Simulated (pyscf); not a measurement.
Multi-bond step: `[CH3][CH2][SiH3]` + `[H][H]` -> `[CH4]` + `[CH2]=[SiH2]` + `[H][H]`

Gas phase, singlet surface, charge 0. Bonds broken: C1–C2, Si3–H9, H12–H13. Bonds formed: C1–H12, H9–H13. Single points on ωB97X-D3(BJ)/def2-SVP structures (PySCF, gas phase).

Transition state (Å):

```xyz
13

C      0.7275    -0.4574     0.5847
C     -0.8350     0.5135    -0.7821
Si    -0.9211     2.2989    -0.6673
H      0.0873    -1.2927     0.2879
H      1.1327    -0.7082     1.5801
H      1.5647    -0.3389    -0.1138
H     -1.6534    -0.0903    -0.3779
H     -0.2986     0.0286    -1.6019
H      0.0133     2.4114     0.6857
H     -2.2297     2.8749    -0.2578
H     -0.2531     3.0589    -1.7576
H      0.4939     0.7773     1.1239
H      0.5218     1.7022     1.3820
```

One imaginary mode, 1860i cm⁻¹; descent along it reached the two sides named.

```
bond     change  reactant side (Å)  saddle  product side
-------  ------  -----------------  ------  ------------
C1–C2    breaks              1.536   2.292           4.1
Si3–H9   breaks              1.495   1.648           3.2
H12–H13  breaks              0.760   0.961           3.6
C1–H12    forms                3.7   1.367         1.100
H9–H13    forms                3.0   1.116         0.761
```

Electronic energies relative to the separated reactants (eV):

| level | barrier | reaction energy | reverse barrier |
|---|---|---|---|
| ωB97X-D3(BJ)/def2-TZVP | 5.10 | +1.90 | 3.20 |
| PBE/def2-TZVP | 4.12 | +1.59 | 2.52 |
| r²SCAN/def2-TZVP | 4.38 | +1.70 | 2.68 |
| B3LYP-D3(BJ)/def2-TZVP | 4.56 | +1.65 | 2.91 |
| PBE0-D3(BJ)/def2-TZVP | 4.60 | +1.84 | 2.75 |
| M06-2X/def2-TZVP | 4.99 | +1.76 | 3.23 |
| ωB97M-D3(BJ)/def2-TZVP | 4.93 | +1.75 | 3.18 |
| HF/def2-TZVP | 6.45 | +1.79 | 4.66 |

With ωB97M-D3(BJ)/def2-TZVP energies and thermal terms (ideal gas, 1 atm, RRHO with modes under 100 cm⁻¹ raised to 100, one conformer, R ln 2 for chiral ones without a mode under 150 cm⁻¹), in eV:

| T (K) | ΔH‡ | ΔG‡ | ΔH | ΔG |
|---|---|---|---|---|
| 298 | 4.83 | 5.19 | +1.66 | +1.25 |
| 600 | 4.83 | 5.56 | +1.66 | +0.83 |
| 900 | 4.84 | 5.92 | +1.62 | +0.42 |
| 1200 | 4.87 | 6.27 | +1.58 | +0.03 |

The same reactants have a lower exit, to •H₂C–CH₃ + SiH₃• + H₂ (no saddle counted: cutting one bond costs +3.88 eV at ωB97M-D3(BJ)/def2-TZVP, against +4.93 eV here). H₃C–CH₂–SiH₃ lies 0.56 eV over its isomer H₃C–SiH₂–CH₃ (electronic energy, ωB97M-D3(BJ)/def2-TZVP). This is the saddle that the search found; another between the same sides may lie lower.
